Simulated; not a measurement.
Relaxed structures of C3H5N, closed shell (PBE0-D4/def2-TZVP; forces vanish, vibrations not checked; lower isomers may exist, and structures with a doubtful reference or unclear bonds are left out; Å). Program: an electronic-structure code. Basis: def2-TZVPP. Cores are frozen in the correlated methods.

(1) Rank them by CCSD(T) energy, lowest first, and give each one's height above the lowest. Links in brackets join atoms within 1.22 times the sum of their covalent radii (1.1 for two metals). (An estimate is asked for; the value comes from the calculation.)
A.
a complex of C₃H₃N (C=C=C=N) + H₂
```
9
angstrom
C -0.4934 0.7535 -1.0338
C -0.4661 0.3986 0.2260
C -0.4040 0.0126 1.4359
N -0.4350 -0.2539 2.6379
H 0.0806 0.2228 -1.7909
H -1.0919 1.5949 -1.3764
H 1.7279 -2.1973 -0.8611
H 1.2983 -1.7448 -0.4494
H 0.1424 -1.0502 2.9072
```
B.
C₃H₅N (CC=C=N)
```
9
angstrom
C -0.1528 0.5675 -1.1596
C 0.3597 -0.4622 -0.1982
C 0.2154 -0.3851 1.0975
N 0.1848 -0.2491 2.3112
H -0.8766 0.1343 -1.8559
H -0.6407 1.3895 -0.6347
H 0.6640 0.9865 -1.7542
H 0.8781 -1.3357 -0.5803
H -0.6318 -0.6457 2.7742
```
C.
C₃H₅N (C#CNC)
```
9
angstrom
C -0.1170 0.5619 -1.1588
C -0.2800 -0.5340 2.1233
C 0.1592 -0.4166 1.0087
N 0.6563 -0.2313 -0.2190
H -1.0748 0.0992 -1.4251
H -0.3165 1.5387 -0.7177
H 0.4723 0.7096 -2.0646
H 1.0889 -1.0503 -0.6178
H -0.6524 -0.6405 3.1127
```
D.
C₃H₅N ([CH][C][CH][NH3])
```
9
angstrom
C 0.0254 -0.2733 2.1640
C 0.0289 -0.7872 -0.3974
C 0.0443 -0.5445 0.9765
N -0.1490 0.5103 -1.1294
H -0.2604 0.3361 -2.1252
H -1.0114 0.9369 -0.7974
H 0.5955 1.2168 -1.0039
H 0.8808 -1.3125 -0.8194
H -0.1618 -0.1506 3.2039
```

No T1 diagnostic of these runs exceeds 0.016. The restricted Hartree–Fock reference is unstable towards an unrestricted one at one or more of these structures.

## Answers

(1) By the calculation: B (0.000 eV), C (0.948 eV), A (2.178 eV), D (2.937 eV). Heights count from the lowest.

For scale, one of the runs: CCSD(T)/def2-TZVPP, 194 basis functions, launched by `dft run in.yaml --threads 2 --pin off --events-out ev --progress --plain --max-ram 4352MiB`. Time: 61 s of wall clock on 2 CPU threads of an Arm Neoverse V1; the host was shared. Peak host memory: 2.3 GiB.
